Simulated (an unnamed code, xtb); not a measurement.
Pulling on the C1–C2 bond in C2H4 (SMILES C=C) (multiplicity 1 held, fragments rigid). Energies count from the point at 1.325 Å.
Geometry at that point (charge 0, multiplicity 1):
```xyz
6

C     -0.662    -0.005    -0.018
C      0.662     0.005     0.018
H     -1.239     0.912    -0.008
H     -1.224    -0.930    -0.061
H      1.239    -0.912     0.008
H      1.224     0.930     0.061
```

Restricted levels (R-, RO-) in cc, def2 and unpolarised 6-31G sets keep to the state of the molecule at rest. Active spaces are followed from a long bond inwards. Curves can end on different states.

Cores are frozen in the correlated methods.

Programs: the unnamed code with Gaussian orbitals; xtb for the GFN methods.  The GFN methods have no spin term and hold the electronic entropy of 300 K.

Energies in kcal/mol.

| R (Å) | GFN2-xTB | R-SCS-MP2/cc-pVDZ | R-CCSDT/cc-pVDZ | FIC-MRCISD+Q on CASSCF(4,4)/cc-pVDZ |
|---|---|---|---|---|
| 1.060 | 86.3 | 102.5 | 104.2 | 104.4 |
| 1.192 | 15.2 | 22.2 | 23.1 | 23.2 |
| 1.325 | 0.0 | 0.0 | 0.0 | 0.0 |
| 1.457 | 11.7 | 6.7 | 5.7 | 5.5 |
| 1.590 | 35.5 | 26.6 | 24.5 | 24.2 |
| 1.788 | 78.2 | 63.9 | 60.4 | 59.7 |
| 1.987 | 119.7 | 99.0 | 94.8 | 93.6 |
| 2.318 | 175.4 | 140.8 | 136.7 | 135.8 |
| 2.649 | 211.5 | 159.5 | 154.9 | 158.8 |
| 3.047 | 215.4 | 155.3 | 157.7 | 169.9 |
| 3.576 | 214.5 | 114.2 | 155.7 | 173.8 |
| 4.239 | 214.2 | 23.0 | 154.1 | 174.7 |

Doubts at one or more of the structures used: a restricted determinant that unrestricted orbitals would lower (R-SCS-MP2/cc-pVDZ, R-CCSDT/cc-pVDZ); other coupled-cluster roots lie near (R-CCSDT/cc-pVDZ).
